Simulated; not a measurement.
in.yaml

```yaml
crystal:
  periodic: [false, false, false]
  atoms:
    - {symbol: Ga, position_ang: [0.000000, 0.000000, 1.246988]}
    - {symbol: As, position_ang: [0.000000, 0.000000, -1.178426]}
    - {symbol: H, position_ang: [0.000000, 1.376346, 1.995376]}
    - {symbol: H, position_ang: [0.000000, -1.376346, 1.995376]}
    - {symbol: H, position_ang: [0.000000, 1.673600, -1.327783]}
    - {symbol: H, position_ang: [0.000000, -1.673600, -1.327783]}
basis:
  gaussian: {orbitals: STO-3G}
magnetization: {spin_polarized: false}
correlation: {method: ccsd_t, electrons: outside_noble_gas}
scf: {lower_state_search: light}
output: {forces: true}
```

```sh
$ dft run in.yaml --threads 1 --pin off --events-out ev --progress --plain --max-ram 2393MiB
```

Log:

```
402 factors; integrals over basis functions are off by at most 9.5e-5 eV
mean field evaluation 1: about -111900.9938 eV, gradient 1.1e1 eV
mean field evaluation 2: about -111901.0006 eV, gradient 1.1e1 eV
mean field evaluation 4: about -111901.8800 eV, gradient 9.7e-1 eV
mean field evaluation 8: about -111901.8949 eV, gradient 1.1e-1 eV
mean field evaluation 16: about -111901.8773 eV, gradient 3.4e-1 eV
mean field evaluation 32: about -111901.7871 eV, gradient 1.3e0 eV
mean field -111901.89474468 eV, -4112.3187820383 hartree, gradient 5.7e-6 eV, S^2 0.000000; 6 other end points of the search recorded, 0 dependent functions left out; unrestricted orbitals would lower it
mean field evaluation 64: about -111905.2648 eV, gradient 1.6e-1 eV
mean field evaluation 96: about -111900.9938 eV, gradient 7.8e0 eV
mean field evaluation 128: about -111905.3083 eV, gradient 2.4e-3 eV
mean field evaluation 160: about -111905.3083 eV, gradient 7.5e-4 eV
mean field evaluation 192: about -111905.3125 eV, gradient 8.2e-1 eV
mean field evaluation 224: about -111902.3035 eV, gradient 6.4e0 eV
mean field evaluation 256: about -111898.8697 eV, gradient 1.3e1 eV
mean field evaluation 288: about -111905.7559 eV, gradient 1.8e-1 eV
mean field evaluation 320: about -111905.7465 eV, gradient 1.8e-1 eV
mean field evaluation 352: about -111895.1525 eV, gradient 3.2e1 eV
mean field evaluation 384: about -111842.0327 eV, gradient 1.1e2 eV
unrestricted determinant -111905.75979609 eV, -4112.4608200579 hartree, S^2 1.8933
28 core orbitals not correlated, not the lowest: weight in the atoms' cores, before any rotation towards them, 0.842 or more for the frozen orbitals, at most 0.114 for the correlated occupied ones
reference -111901.89474468 eV, -4112.3187820383 hartree; 6, 6 occupied and 6, 6 virtual orbitals, 402 factors
second order -1.96415938 eV of doubles, -0.00000000 eV of singles
cycle   1  -2.56962757 eV  change   -6.1e-1 eV  update   9.4e-2
cycle   2  -2.98369012 eV  change   -4.1e-1 eV  update   4.4e-2
cycle   3  -3.02875222 eV  change   -4.5e-2 eV  update   1.6e-2
cycle   4  -3.02482962 eV  change    3.9e-3 eV  update   8.2e-3
cycle   5  -3.02706015 eV  change   -2.2e-3 eV  update   1.9e-3
cycle   6  -3.02644866 eV  change    6.1e-4 eV  update   4.8e-4
cycle   7  -3.02608263 eV  change    3.7e-4 eV  update   1.8e-4
cycle   8  -3.02629208 eV  change   -2.1e-4 eV  update   6.0e-5
cycle   9  -3.02632582 eV  change   -3.4e-5 eV  update   2.5e-5
cycle  10  -3.02629960 eV  change    2.6e-5 eV  update   8.0e-6
cycle  11  -3.02629663 eV  change    3.0e-6 eV  update   3.3e-6
cycle  12  -3.02629930 eV  change   -2.7e-6 eV  update   1.3e-6
cycle  13  -3.02630026 eV  change   -9.6e-7 eV  update   4.4e-7
perturbative correction -0.06542904 eV, -0.0024044728 hartree
the calculation of the forces begins
WARN: the method's energy lies above the unrestricted determinant's, so it is not that of the lowest state
Total energy: -111904.98647398 eV, -4112.4324009946 hartree
Atom 0 at     0.000000     0.000000     1.246988 Å, force     0.000000     0.000000    -0.723238 eV/Å
Atom 1 at     0.000000     0.000000    -1.178426 Å, force     0.000000    -0.000000     6.714198 eV/Å
Atom 2 at     0.000000     1.376346     1.995376 Å, force    -0.000000    -2.386004    -1.408130 eV/Å
Atom 3 at     0.000000    -1.376346     1.995376 Å, force     0.000000     2.386004    -1.408130 eV/Å
Atom 4 at     0.000000     1.673600    -1.327783 Å, force    -0.000000    -3.057286    -1.587350 eV/Å
Atom 5 at     0.000000    -1.673600    -1.327783 Å, force    -0.000000     3.057286    -1.587350 eV/Å
Dipole moment:    -0.000000    -0.000000    -0.668064 e Å
```

Forces (eV/Å):
```
Ga   0.000  0.000 -0.723
As   0.000  0.000  6.714
H    0.000 -2.386 -1.408
H    0.000  2.386 -1.408
H    0.000 -3.057 -1.587
H    0.000  3.057 -1.587
```

The T1 diagnostic is 0.028.

Ran on 1 thread of Intel Xeon Platinum 8259CL, shared host: 36 s wall, 0.15 GiB peak host memory.
